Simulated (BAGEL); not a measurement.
# C3H4O2 (SMILES OC#CCO): HF/def2-SVP (density fitting with qzvpp-jkfit)

Aim: the energy change on altering one bond length of C3H4O2 at HF/def2-SVP (density fitting with qzvpp-jkfit), from 2 runs. 

The calculation is run with BAGEL 1.2.2.

1 further run of the same task is left out (set aside as unsound or not needed).

## Step 1: Starting point

C3H4O2 has 9 atoms, charge 0, and is taken as a singlet. As SMILES, `OC#CCO`. The coordinates come from a PBE0-D4/def2-TZVP relaxation. This is one conformer, not always the lowest.

Bond lengths: O1–C2 1.303 Å, C2–C3 1.201 Å, C3–C4 1.456 Å, C4–O5 1.414 Å, O1–H6 0.965 Å, C4–H7 1.093 Å, C4–H8 1.099 Å, O5–H9 0.961 Å. Angles: O1–C2–C3 176.7°, C2–C3–C4 178.3°, C3–C4–O5 114.0°, C2–O1–H6 110.2°, C3–C4–H7 110.0°, C3–C4–H8 108.7°, O5–C4–H7 105.9°, O5–C4–H8 111.0°, C4–O5–H9 107.6°, H7–C4–H8 106.9°.

## Step 2: A single-point energy at HF/def2-SVP (density fitting with qzvpp-jkfit)

calc.json reads:

```json
{ "bagel": [

{
  "title": "molecule",
  "basis": "svp",
  "df_basis": "qzvpp-jkfit",
  "angstrom": "true",
  "geometry": [
    { "atom": "O", "xyz": [    1.380700,    2.217400,   -0.850100 ] },
    { "atom": "C", "xyz": [    0.833700,    1.125300,   -0.397500 ] },
    { "atom": "C", "xyz": [    0.340300,    0.089800,   -0.043000 ] },
    { "atom": "C", "xyz": [   -0.291600,   -1.159000,    0.359700 ] },
    { "atom": "O", "xyz": [   -1.703500,   -1.099200,    0.411300 ] },
    { "atom": "H", "xyz": [    1.459700,    2.867600,   -0.142100 ] },
    { "atom": "H", "xyz": [    0.033500,   -1.435800,    1.365700 ] },
    { "atom": "H", "xyz": [    0.043400,   -1.958300,   -0.316000 ] },
    { "atom": "H", "xyz": [   -2.007700,   -0.693900,   -0.405200 ] }
  ]
},
{ "title": "hf" },
{ "title": "print", "file": "orbitals.molden", "orbitals": "true" }

]}
```

Run with:

```console
$ BAGEL_NUM_THREADS=1 BAGEL calc.json > calc.out
```

The program printed:

```text
* using 1 threads per process

  ===============================================================
  ===============================================================

  *** Geometry ***

  { "atom" : "O", "xyz" : [      2.609145,      4.190279,     -1.606456 ] },
  { "atom" : "C", "xyz" : [      1.575465,      2.126509,     -0.751166 ] },
  { "atom" : "C", "xyz" : [      0.643074,      0.169697,     -0.081258 ] },
  { "atom" : "C", "xyz" : [     -0.551044,     -2.190193,      0.679734 ] },
  { "atom" : "O", "xyz" : [     -3.219148,     -2.077187,      0.777244 ] },
  { "atom" : "H", "xyz" : [      2.758433,      5.418979,     -0.268530 ] },
  { "atom" : "H", "xyz" : [      0.063306,     -2.713269,      2.580799 ] },
  { "atom" : "H", "xyz" : [      0.082014,     -3.700651,     -0.597153 ] },
  { "atom" : "H", "xyz" : [     -3.794003,     -1.311281,     -0.765717 ] },

  Number of auxiliary basis functions:      451

  Since a DF basis is specified, we compute 2- and 3-index integrals:
    o Being stored without compression. Storage requirement is 0.029 GB

  Number of basis functions:       90
  Number of electrons      :       38

    * METHOD: MOLECULE                             0.19

  *** RHF ***

  === Nuclear Repulsion ===
   151.0115707533

      * DIIS with orbital gradients will be used.

  === RHF iteration (svp) ===
      0       -265.16440596          0.01675097           0.07
      1       -265.31219650          0.00926473           0.06
      2       -265.35501377          0.00170928           0.07
      3       -265.35696406          0.00038840           0.06
      4       -265.35707003          0.00008705           0.06
      5       -265.35707734          0.00003950           0.07
      6       -265.35707838          0.00001760           0.07
      7       -265.35707874          0.00000662           0.06
      8       -265.35707881          0.00000380           0.06
      9       -265.35707884          0.00000200           0.07
     10       -265.35707885          0.00000065           0.07
     11       -265.35707885          0.00000026           0.07
     12       -265.35707885          0.00000011           0.07
     13       -265.35707885          0.00000005           0.07
     14       -265.35707885          0.00000002           0.07
     15       -265.35707885          0.00000001           0.07
    * SCF iteration converged.

    * Permanent dipole moment:
           (   -0.426520,    -0.619491,    -0.032262) a.u.

    * METHOD: HF                                   1.19

    * METHOD: PRINT                                0.01

  ===============================================================
```

It took 1.6 s on 1 thread of Arm Neoverse V2, shared host; peak memory 0.12 GiB.

## Step 3: The distorted shape, same level

job.json reads:

```json
{ "bagel": [

{
  "title": "molecule",
  "basis": "svp",
  "df_basis": "qzvpp-jkfit",
  "angstrom": true,
  "geometry": [
    { "atom": "O", "xyz": [    1.454727,    2.372761,   -0.903287 ] },
    { "atom": "C", "xyz": [    0.907727,    1.280661,   -0.450687 ] },
    { "atom": "C", "xyz": [    0.340300,    0.089800,   -0.043000 ] },
    { "atom": "C", "xyz": [   -0.291600,   -1.159000,    0.359700 ] },
    { "atom": "O", "xyz": [   -1.703500,   -1.099200,    0.411300 ] },
    { "atom": "H", "xyz": [    1.533727,    3.022961,   -0.195287 ] },
    { "atom": "H", "xyz": [    0.033500,   -1.435800,    1.365700 ] },
    { "atom": "H", "xyz": [    0.043400,   -1.958300,   -0.316000 ] },
    { "atom": "H", "xyz": [   -2.007700,   -0.693900,   -0.405200 ] }
  ]
},
{ "title": "hf" },
{ "title": "print", "file": "orbitals.molden", "orbitals": true }

]}
```

Run with:

```console
$ BAGEL_NUM_THREADS=1 BAGEL job.json > job.out
```

The program printed:

```text
* using 1 threads per process

  ===============================================================
  ===============================================================

  *** Geometry ***

  { "atom" : "O", "xyz" : [      2.749036,      4.483868,     -1.706965 ] },
  { "atom" : "C", "xyz" : [      1.715355,      2.420099,     -0.851675 ] },
  { "atom" : "C", "xyz" : [      0.643074,      0.169697,     -0.081258 ] },
  { "atom" : "C", "xyz" : [     -0.551044,     -2.190193,      0.679734 ] },
  { "atom" : "O", "xyz" : [     -3.219148,     -2.077187,      0.777244 ] },
  { "atom" : "H", "xyz" : [      2.898324,      5.712568,     -0.369039 ] },
  { "atom" : "H", "xyz" : [      0.063306,     -2.713269,      2.580799 ] },
  { "atom" : "H", "xyz" : [      0.082014,     -3.700651,     -0.597153 ] },
  { "atom" : "H", "xyz" : [     -3.794003,     -1.311281,     -0.765717 ] },

  Number of auxiliary basis functions:      451

  Since a DF basis is specified, we compute 2- and 3-index integrals:
    o Being stored without compression. Storage requirement is 0.029 GB

  Number of basis functions:       90
  Number of electrons      :       38

    * METHOD: MOLECULE                             0.19

  *** RHF ***

  === Nuclear Repulsion ===
   146.5649419629

      * DIIS with orbital gradients will be used.

  === RHF iteration (svp) ===
      0       -265.09339406          0.01709471           0.06
      1       -265.23660670          0.01058475           0.06
      2       -265.29344536          0.00210779           0.06
      3       -265.29592490          0.00135956           0.06
      4       -265.29689244          0.00021250           0.06
      5       -265.29694593          0.00010413           0.06
      6       -265.29696368          0.00005367           0.07
      7       -265.29697401          0.00002886           0.06
      8       -265.29697736          0.00001781           0.06
      9       -265.29697831          0.00001069           0.06
     10       -265.29697876          0.00000469           0.07
     11       -265.29697878          0.00000127           0.06
     12       -265.29697878          0.00000052           0.06
     13       -265.29697878          0.00000017           0.06
     14       -265.29697878          0.00000008           0.06
     15       -265.29697878          0.00000005           0.06
     16       -265.29697878          0.00000003           0.06
     17       -265.29697878          0.00000002           0.06
     18       -265.29697878          0.00000001           0.06
    * SCF iteration converged.

    * Permanent dipole moment:
           (   -0.462013,    -0.676767,    -0.009265) a.u.

    * METHOD: HF                                   1.36

    * METHOD: PRINT                                0.01

  ===============================================================
```

It took 1.7 s on 1 thread of Arm Neoverse V2, shared host; peak memory 0.12 GiB.

## Step 4: Summary of results

At HF/def2-SVP (density fitting with qzvpp-jkfit):

| quantity | value |
| --- | --- |
| first shape: total energy | -265.35708 Eh |
| first shape: dipole moment | 1.91 D |
| first shape: HOMO energy | -10.23 eV |
| first shape: LUMO energy | 4.23 eV |
| first shape: HOMO–LUMO gap | 14.46 eV |
| distorted shape: total energy | -265.29698 Eh |
| distorted shape: dipole moment | 2.08 D |
| distorted shape: HOMO energy | -9.35 eV |
| distorted shape: LUMO energy | 3.99 eV |
| distorted shape: HOMO–LUMO gap | 13.34 eV |
| energy change with the C2–C3 bond stretched from 1.201 to 1.381 Å | 1.635 eV |

**Reading.** With the C2–C3 bond stretched from 1.201 to 1.381 Å the energy rises by 1.64 eV (38 kcal/mol). The first shape isn't relaxed at this level, so the change isn't measured from a minimum.
